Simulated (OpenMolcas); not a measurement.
# C6H12 (trans-4-Methyl-2-pentene) at RI-MP2/ANO-RCC-VDZ (DKH2, RICD fitting)

What is the energy change on altering one bond length of C6H12 (trans-4-Methyl-2-pentene) at RI-MP2/ANO-RCC-VDZ (DKH2, RICD fitting)? 

The results are computed with OpenMolcas 26.06.

**1. Starting point**

C6H12 has 18 atoms, charge 0, and is taken as a singlet. As SMILES, `C/C=C/C(C)C`. Geometry: relaxed at GFN2-xTB. This is one conformer, not always the lowest.

Some bond lengths: C1–C2 1.494 Å, C2–C3 1.322 Å, C3–C4 1.503 Å, C4–C5 1.533 Å, C4–C6 1.525 Å, C1–H7 1.088 Å, C1–H8 1.090 Å, C1–H9 1.090 Å, C2–H10 1.081 Å, C3–H11 1.084 Å, C4–H12 1.098 Å, C5–H13 1.088 Å, C5–H14 1.088 Å, C5–H15 1.088 Å, C6–H16 1.087 Å, C6–H17 1.087 Å. Some angles: C1–C2–C3 124.2°, C2–C3–C4 127.3°, C3–C4–C5 109.0°, C3–C4–C6 113.9°, C5–C4–C6 110.2°, C1–C2–H10 114.8°, C3–C2–H10 121.0°, C2–C1–H7 111.1°, C2–C1–H8 110.2°, C2–C1–H9 110.3°.

**2. A single-point energy at RI-MP2/ANO-RCC-VDZ (DKH2, RICD fitting)**

job.inp reads:

```
&gateway
  coord
  18
  angstrom
  C        2.774070       0.501090       0.198060
  C        1.291930       0.458030       0.378440
  C        0.519380      -0.521910      -0.057540
  C       -0.974860      -0.628490       0.065900
  C       -1.595590      -0.573630      -1.334620
  C       -1.599080       0.436580       0.961970
  H        3.132210      -0.387410      -0.316730
  H        3.057610       1.380040      -0.381370
  H        3.270930       0.571250       1.165750
  H        0.873910       1.303560       0.906190
  H        0.974410      -1.351210      -0.587700
  H       -1.199180      -1.613970       0.495840
  H       -1.390140       0.390110      -1.795990
  H       -1.181870      -1.353600      -1.969960
  H       -2.673570      -0.708790      -1.279510
  H       -1.452880       1.427930       0.539550
  H       -1.158440       0.408940       1.955770
  H       -2.668840       0.261510       1.055960
  basis = ANO-RCC-VDZ
  group = NoSym
  ricd

&seward

&scf
  prorbitals = 0

&mbpt2
  frozen = 6
```

Launch:

```
export MOLCAS_MEM=1860
pymolcas job.inp > job.log
```

The log of the run:

```text
--- Start Module: gateway ---
[...]
--- Stop Module: gateway /rc=_RC_ALL_IS_WELL_ ---
[...]
      Basis functions           78
[...]
--- Start Module: scf ---
[...]
       Convergence after  10 Iterations
[...]
::    Total SCF energy                               -234.2165220575
[...]
      Total spin, S                                     0.0000000000
[...]
      Total electronic charge=   48.000000
      Total            charge=   -0.000000
[...]
      Dipole Moment (debye):
      Origin of the operator (angstrom)=    0.0544   -0.0429    0.0277
                   X= -3.9550E-03               Y=  9.2180E-03               Z=  1.5345E-02           Total=  1.8332E-02
      Quadrupole Moment (debye*angstrom):
[...]
--- Stop Module: scf /rc=_RC_ALL_IS_WELL_ ---
[...]
--- Start Module: mbpt2 ---
[...]
WARNING!
Default frozen orbitals as non valence orbitals is overwritten by user input.
Default values:   6
[...]
       Reference weight ( Cref**2 )         =        0.82454
::    Total MBPT2 energy                             -234.7601148412
[...]
--- Stop Module: mbpt2 /rc=_RC_ALL_IS_WELL_ ---
[...]
```

Run time: 3.9 s. Hardware: 1 thread of Arm Neoverse V1, shared host; peak memory 0.082 GiB.

**3. The distorted shape**

job.input reads:

```
>>> EXPORT MOLCAS_PRINT=2

&GATEWAY
  Coord
  18
  angstrom
  C        2.546537       0.915773       0.463161
  C        1.064397       0.872713       0.643541
  C        0.291847      -0.107227       0.207561
  C       -1.202393      -0.213807       0.331001
  C       -1.823123      -0.158947      -1.069519
  C       -1.826613       0.851263       1.227071
  H        2.904677       0.027273      -0.051629
  H        2.830077       1.794723      -0.116269
  H        3.043397       0.985933       1.430851
  H        0.646377       1.718243       1.171291
  H        0.974410      -1.351210      -0.587700
  H       -1.426713      -1.199287       0.760941
  H       -1.617673       0.804793      -1.530889
  H       -1.409403      -0.938917      -1.704859
  H       -2.901103      -0.294107      -1.014409
  H       -1.680413       1.842613       0.804651
  H       -1.385973       0.823623       2.220871
  H       -2.896373       0.676193       1.321061
  Basis = ANO-RCC-VDZ
  Group = NoSym
  RICD

&SEWARD

&SCF
  PrOrbitals = 0

&MBPT2
  Frozen = 6
```

Launch:

```
export MOLCAS_MEM=1860
pymolcas job.input > job.log
```

The log of the run:

```text
--- Start Module: gateway ---
[...]
--- Stop Module: gateway /rc=_RC_ALL_IS_WELL_ ---
[...]
      Basis functions           78
[...]
--- Start Module: scf ---
[...]
       Convergence after  11 Iterations
[...]
::    Total SCF energy                               -234.1325845359
[...]
      Total spin, S                                     0.0000000000
[...]
      Total electronic charge=   48.000000
      Total            charge=   -0.000000
[...]
      Dipole Moment (debye):
      Origin of the operator (angstrom)=   -0.1704    0.3668    0.2897
                   X= -3.8828E-01               Y=  6.5616E-01               Z=  4.0906E-01           Total=  8.6524E-01
      Quadrupole Moment (debye*angstrom):
[...]
--- Stop Module: scf /rc=_RC_ALL_IS_WELL_ ---
[...]
--- Start Module: mbpt2 ---
[...]
WARNING!
Default frozen orbitals as non valence orbitals is overwritten by user input.
Default values:   6
[...]
       Reference weight ( Cref**2 )         =        0.81431
::    Total MBPT2 energy                             -234.6908697534
[...]
--- Stop Module: mbpt2 /rc=_RC_ALL_IS_WELL_ ---
[...]
```

Wall time 3.9 s (1 thread of Arm Neoverse V1, shared host); peak memory 0.082 GiB.

**4. Outcome**

Level: RI-MP2/ANO-RCC-VDZ (DKH2, RICD fitting), 6 core orbitals frozen.

| quantity | value |
| --- | --- |
| first shape: total energy | -234.76011 Eh |
| first shape: dipole moment (mean-field density) | 0.02 D |
| first shape: HOMO energy (Hartree–Fock orbitals) | -9.36 eV |
| first shape: LUMO energy (Hartree–Fock orbitals) | 2.50 eV |
| first shape: HOMO–LUMO gap (Hartree–Fock orbitals) | 11.86 eV |
| first shape: correlation energy (6 core orbitals frozen) | -543.6 mEh |
| distorted shape: total energy | -234.69087 Eh |
| distorted shape: dipole moment (mean-field density) | 0.87 D |
| distorted shape: HOMO energy (Hartree–Fock orbitals) | -9.61 eV |
| distorted shape: LUMO energy (Hartree–Fock orbitals) | 2.51 eV |
| distorted shape: HOMO–LUMO gap (Hartree–Fock orbitals) | 12.12 eV |
| distorted shape: correlation energy (6 core orbitals frozen) | -558.3 mEh |
| energy change with the C3–H11 bond stretched from 1.084 to 1.627 Å | 1.884 eV |

With the C3–H11 bond stretched from 1.084 to 1.627 Å the energy rises by 1.88 eV (43 kcal/mol). The first shape isn't relaxed at this level, so the change isn't measured from a minimum.
